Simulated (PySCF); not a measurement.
PySCF input:

```python
from pyscf import gto, scf, mp, cc as ccmod

mol = gto.M(
    atom='''
    Al    0.23187625    0.21393038    0.53732096
    F    -1.39691768   -0.36452529   -0.00911648
    F    -0.33054831    0.98196711   -1.00539505
    F     1.39253363   -0.92645237    0.23838126
    ''',
    basis='cc-pvdz',
    charge=0,
    spin=2,
    verbose=4,
)

mf = scf.UHF(mol)
mf.conv_tol = 1e-10
mf.max_cycle = 100
mf.kernel()
mo, _, stable, _ = mf.stability(return_status=True)
if not stable:
    mf.kernel(mf.make_rdm1(mo, mf.mo_occ))
mp2 = mp.MP2(mf, frozen=8).run()
cc = ccmod.CCSD(mf, frozen=8)
cc.max_cycle = 100
cc.kernel()
et = cc.ccsd_t()
print(f'E(CCSD(T)) = {cc.e_tot + et:.9f}')
```

Problem. Which total energy does the run end on?

Solution. -540.87801 Eh (CCSD(T)/cc-pVDZ). This is triplet AlF3 at a distorted Cs geometry, not the closed-shell singlet ground state. The stability check finds an instability, and the UHF reference the run ends on breaks the mirror symmetry: the hole sits on one of the two equivalent F atoms (Mulliken charges +0.01 and -0.47).
